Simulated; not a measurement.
The input, for the program:

```yaml
crystal:
  periodic: [false, false, false]
  atoms:
    - {symbol: F, position_ang: [0.000000, -0.371280, 1.337507]}
    - {symbol: Si, position_ang: [0.000000, 0.502304, 0.000000]}
    - {symbol: F, position_ang: [0.000000, -0.371280, -1.337507]}
basis:
  gaussian: {orbitals: def2-SVP, point_charges: [{charge: -1.00, position_ang: [3.195, -0.663, -0.939]}]}
total_charge: 1
magnetization: {spin_polarized: false, initial_magnetization: 1}
correlation: {active_space: {window: {electrons: 3, orbitals: 3}, states: [{multiplicity: 2, weights: [1, 1]}], root: 5}}
```

```sh
$ dft run in.yaml --threads 1 --pin off --events-out ev --progress --plain --max-ram 2393MiB
```

How does this run end?

Refused. The input was made wrong on purpose (root beyond the states), so the run isn't a sound calculation of what was asked.
```
Error: the active space averages no state 5, counted from zero
```

The run behind this (3 atoms in its input) lasted 0.03 s of wall time on one thread of Arm Neoverse V1. The host was shared, so the time is rough. The program was a development build.
